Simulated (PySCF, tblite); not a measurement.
Complex of fluoroform and hydrogen cyanide

A gas-phase complex of fluoroform and hydrogen cyanide; neutral, singlet. The structure comes from a short search (6 tight-binding starts) and was relaxed by PBE0-D3(BJ)/def2-SVPD; another way of binding may lie lower. Frequencies by PBE0-D3(BJ)/def2-SVPD show no clear imaginary mode.

Parts: 1 = fluoroform (FC(F)F), atoms 1–5; 2 = hydrogen cyanide (C#N), atoms 6–8.

```xyz
8

F     1.391   -0.125   -0.470
C     0.080   -0.303   -0.295
F    -0.553    0.200   -1.359
F    -0.159   -1.616   -0.251
H    -0.259    0.192    0.624
C    -1.046    2.745    2.846
N    -0.808    1.850    2.162
H    -1.273    3.584    3.484
```
Atom numbers follow the order of the file, from 1.

| contact | kind (by geometry) | distance (Å) | angle (°) |
| --- | --- | --- | --- |
| H5···N7 | C–H hydrogen bond | 2.328 | 161 |

Interaction energies are complex less parts, with the parts frozen as they stand in it; counterpoise-corrected, in kcal/mol (PySCF).

(1) Give the interaction energy at each level run.

(2) What holds them together? Decompose the wB97M-D3(BJ)/def2-TZVPD energy: frozen parts, their antisymmetrised product, then relaxation.

The parts were also relaxed and run alone, at the levels used for the complex: vibrations by PBE0-D3(BJ)/def2-SVPD; shieldings by PBE0/pcSseg-2; core levels by delta-SCF with SCAN, pcX-2 on the ionised atom and pcseg-1 elsewhere, spin-free X2C.

Values alone: C2–H5 bond (Å): 1.099; stretch carried by H5 (cm⁻¹, harmonic): 3154; its infrared intensity (km/mol): 26; shielding of H5 (ppm): 24.94; shielding of N7 (ppm): -49.0; shielding of C2 (ppm): 57.6; F1 1s core level (eV): 694.54; C2 1s core level (eV): 299.04; N7 1s core level (eV): 406.66.

(3) How do these values change when the complex forms?

Results:

(1) 
| level | interaction | superposition error removed |
| --- | --- | --- |
| wB97M-D3(BJ)/def2-TZVPD | -2.95 | -0.08 |
| PBE0-D3(BJ)/def2-TZVPD | -3.15 | -0.08 |
| RI-MP2/def2-TZVPD | -2.98 | -0.46 |

(2) electrostatic -4.4, Pauli repulsion +3.1, orbital relaxation -1.2, dispersion correction -0.6 kcal/mol, which sum to the value before the counterpoise correction; the Pauli term holds the exchange-correlation of the frozen density too. Of the attraction, 71 % is electrostatic, 20 % is orbital relaxation, 10 % is dispersion correction.

(3) 
```tsv
property	alone	in the complex	change
C2–H5 bond (Å)	1.099	1.097	-0.002
stretch carried by H5 (cm⁻¹, harmonic)	3154	3185	+31
its infrared intensity (km/mol)	26	6	
shielding of H5 (ppm)	24.94	24.52	-0.42
shielding of N7 (ppm)	-49.0	-38.7	+10.3
shielding of C2 (ppm)	57.6	56.7	-0.9
F1 1s core level (eV)	694.54	693.90	-0.64
C2 1s core level (eV)	299.04	298.19	-0.85
N7 1s core level (eV)	406.66	407.06	+0.39
```

The core-hole state of N7 is spin-contaminated (⟨S²⟩ 0.84 against 0.75 for a pure doublet), so that value and differences from it are less sure.
